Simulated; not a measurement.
Input file for the program: R-B3LYP/def2-TZVPPD on H2S (SMILES S) with ghost functions, monomers drawn apart or pushed together. Files ending in .json are basis or fitting sets from the Basis Set Exchange.

Input:
```yaml
crystal:
  periodic: [false, false, false]
  atoms:
    - {symbol: S, position_ang: [0.59242906, 0.25363794, -0.78131233]}
    - {symbol: H, position_ang: [-0.37094659, 1.06903175, -0.32430636]}
    - {symbol: H, position_ang: [-0.25053208, -0.78790158, -0.86331370]}
basis:
  gaussian:
    orbitals: def2-TZVPPD.json
    ghost_atoms:
      - {symbol: As, position_ang: [-0.42628066, -0.39729455, 3.38977685]}
      - {symbol: H, position_ang: [0.12879878, -1.74941203, 2.96108892]}
      - {symbol: H, position_ang: [-0.44931771, -0.80502760, 4.86192130]}
      - {symbol: H, position_ang: [0.96660680, 0.20511478, 3.51075958]}
hamiltonian:
  xc: {name: B3LYP}
scf: {lower_state_search: off}
```

The log:

```
WARN dft: RAYON_NUM_THREADS=1 ignored (pool sized by the plan → 1); use --threads N
Functional definition: B3LYP
these checks for a lower state are left out or cut short: stability, starts, cluster_reference, orbital_swaps, neighbouring_geometries, increment
integrals: 0.10 GiB planned
1017 factors; their error is unknown
mean field: 0.74 GiB planned
mean field evaluation 1: about -10868.4321 eV, gradient 1.4e1 eV
mean field evaluation 2: about -10868.5327 eV, gradient 1.4e1 eV
mean field evaluation 4: about -10868.9713 eV, gradient 4.5e-1 eV
mean field evaluation 8: about -10868.9903 eV, gradient 1.9e-3 eV
mean field -10868.99032913 eV, -399.4280273291 hartree, gradient 4.6e-6 eV, S^2 0.000000; 0 other end points of the search recorded, 0 dependent functions left out
reference -10868.99056210 eV, -399.4280358908 hartree; 9, 9 occupied and 181, 181 virtual orbitals, 1017 factors
Total energy: -10868.99056210 eV, -399.4280358908 hartree
Checks for a lower state left out: stability, starts, cluster_reference, orbital_swaps, neighbouring_geometries, increment
```

The calculation finished and met its thresholds.

Cost: around 2.2 core-seconds (rough).
